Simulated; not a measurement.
Rock-salt AgBr, treated with r²SCAN (PAW).

Settings: plane-wave cutoff 600 eV, 8×8×8 k mesh, no spin polarisation, scalar-relativistic PAW data made under PBE.

Computed at the level's own relaxed cell.

Hill averages of the elastic tensor: K = 45.4 GPa, G = 10.1 GPa. Volume 24.195 Å³/atom, mean atomic mass 93.886 u.

Work out the density, the sound velocities of a polycrystal and the elastic Debye temperature at this level.

ρ = 1.66054 × 93.886/24.195 = 6.444 g/cm³. v_l = √[(K + 4G/3)/ρ] = 3.022 km/s and v_t = √(G/ρ) = 1.252 km/s. The mean follows from 3/v_m³ = 1/v_l³ + 2/v_t³: v_m = 1.417 km/s. Θ_D = (ħ/k_B) v_m (6π²/V)^(1/3) = 76.38 K Å s/km × 1.417 × 1.3476 Å⁻¹ = 146 K, counting all atoms of the cell.
